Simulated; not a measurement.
## A basis-limit estimate, worked out

An elementary step of C₂H₅F₂, doublet (CH₂F ([CH2][F]) + CH₃F ([CH3][F]) → CH₂F ([CH2][F]) + CH₃F ([CH3][F]); bonds formed: H1–C4; bonds broken: H1–C2). “Start” is the structure reached by relaxing down from the saddle towards the reactants; PBE0-D4/def2-TZVP structures. The saddle:

```
atom    x (Å)    y (Å)    z (Å)
  H1   0.0236   0.0070   0.0463
  C2  -0.0304  -1.3280   0.2373
  F3   0.9557  -1.8580  -0.5321
  C4   0.0462   1.3324  -0.2076
  F5  -1.2015   1.7903   0.0730
  H6   0.1610  -1.5018   1.2967
  H7  -1.0145  -1.6445  -0.1096
  H8   0.7856   1.7689   0.4648
  H9   0.2742   1.4337  -1.2689
```

Program: an electronic-structure code. Basis: def2-TZVPP and def2-QZVPP. Cores are frozen in the correlated methods; orbitals are unrestricted.

Energies in eV:

| quantity | saddle | start |
| --- | --- | --- |
| Hartree–Fock, triple zeta (X = 3) | -7551.77025 | -7553.14230 |
| Hartree–Fock, quadruple zeta (X = 4) | -7552.12115 | -7553.49251 |
| MP2 correlation, X = 3 | -22.98572 | -22.57151 |
| MP2 correlation, X = 4 | -24.91510 | -24.49432 |
| CCSD(T) correlation, X = 3 | -24.64063 | -24.16200 |

Q: Work out the barrier at the basis limit: extrapolate Hartree–Fock as E(X) = E∞ + A exp(−7.88 √X) and the MP2 correlation as E(X) = E∞ + B X^−2.97 (the exponents that Neese and Valeev fitted for def2-TZVPP and QZVPP), then add CCSD(T) − MP2 in triple zeta.

A: Each step is linear, so take the differences first (saddle − start): Hartree–Fock 1.37205 (X = 3) and 1.37136 (X = 4); MP2 correlation -0.41421 and -0.42078; CCSD(T) correlation -0.47863.
Two points give E∞ = E(4) + w [E(4) − E(3)], with w = 1/(exp(7.88 (2 − √3)) − 1) = 0.1377 for Hartree–Fock and w = 1/((4/3)^2.97 − 1) = 0.7407 for the correlation.
Hartree–Fock: 1.37136 + 0.1377 × (-0.00069) = 1.3713 eV.
MP2 correlation: -0.42078 + 0.7407 × (-0.00657) = -0.4256 eV.
CCSD(T) − MP2: -0.47863 − (-0.41421) = -0.0644 eV.
Sum: 1.3713 + (-0.4256) + (-0.0644) = 0.8813 eV, or 20.32 kcal/mol. Plain CCSD(T) in triple zeta gives 0.8934 eV, so the larger basis shifts the result by -0.0121 eV.

No T1 diagnostic of these runs exceeds 0.015. ⟨S²⟩ of the unrestricted Hartree–Fock references: 0.76 to 0.79 (a pure state has 0.75).

Labels in which every atom is bracketed show which atoms are joined, not bond orders.

For scale, one of the runs: CCSD(T)/def2-TZVPP, 194 basis functions, launched by `dft run in.yaml --threads 4 --pin off --events-out ev --progress --plain --max-ram 9574MiB`. Time: 3 min of wall clock on 4 CPU threads of a Oxide Virtual Turin-like; the host was shared. Peak host memory: 6.6 GiB.
